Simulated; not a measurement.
Input file:

```yaml
crystal:
  periodic: [false, false, false]
  atoms:
    - {symbol: Si, position_ang: [0.000000, 0.000000, -2.802730]}
    - {symbol: Mg, position_ang: [0.000000, 0.000000, -0.192135]}
    - {symbol: H, position_ang: [0.000000, 0.000000, 2.994865]}
basis:
  gaussian: {orbitals: 6-31G}
magnetization: {spin_polarized: true, initial_magnetization: 1}
hamiltonian: {xc: {name: B3LYP}}
```

```sh
$ dft run in.yaml --threads 1 --pin off --events-out ev --progress --plain --max-ram 2393MiB
```

Log:

```
304 factors; integrals over basis functions are off by at most 2.3e-4 eV
mean field evaluation 1: about -13330.4410 eV, gradient 1.1e1 eV
mean field evaluation 2: about -13315.4215 eV, gradient 1.9e1 eV
mean field evaluation 4: about -13332.4171 eV, gradient 3.8e0 eV
mean field evaluation 8: about -13332.7437 eV, gradient 2.1e-1 eV
mean field evaluation 16: about -13332.9345 eV, gradient 1.1e0 eV
mean field evaluation 32: about -13332.9545 eV, gradient 2.6e-1 eV
mean field evaluation 64: about -13331.4473 eV, gradient 4.7e0 eV
mean field evaluation 96: about -13332.6465 eV, gradient 2.0e0 eV
mean field evaluation 128: about -13332.8981 eV, gradient 4.6e-1 eV
mean field evaluation 160: about -13330.4974 eV, gradient 1.2e0 eV
mean field -13333.02352952 eV, -489.9795772621 hartree, gradient 1.0e-5 eV, S^2 1.585610; 21 other end points of the search recorded, 0 dependent functions left out
reference -13333.02374880 eV, -489.9795853203 hartree; 14, 13 occupied and 14, 15 virtual orbitals, 304 factors
Total energy: -13333.02374880 eV, -489.9795853203 hartree
```

Ran on 1 thread of Arm Neoverse V1, shared host: 9.5 s wall, 0.15 GiB peak host memory.
